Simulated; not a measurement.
Elastic constant C12 (GPa) of solids drawn from the class of silicides and borides, at two levels: PBEsol (PAW), and r²SCAN (PAW).

| solid | PBEsol | r²SCAN | shift (%) |
|---|---|---|---|
| AlB2-type MgB2 | 60.5 | 49.8 | -17.7 |
| CaB6-type LaB6 | 25.7 | 23.1 | -10.1 |
| AlB2-type TiB2 | 70.7 | 65.9 | -6.8 |
| A15 Mo3Si | 150 | 148 | -1.3 |
| AlB2-type HfB2 | 66.1 | 63.3 | -4.2 |
| AlB2-type ZrB2 | 56.8 | 54.1 | -4.8 |

The shifts run from -17.7 % to -1.3 %, with a median of -5.8 %.

Of 6 rows, r²SCAN is the larger in 0 and the smaller in 6.

The program's runs of these crystals have no spin polarisation.

Spin–orbit coupling is left out, also for the solids with elements from indium on (CaB6-type LaB6, AlB2-type HfB2); its size isn't shown.

Each level is taken at its own relaxed cell. The program's density-functional and Hartree–Fock values are scalar-relativistic unless marked +SOC, with PAW data made under PBE.
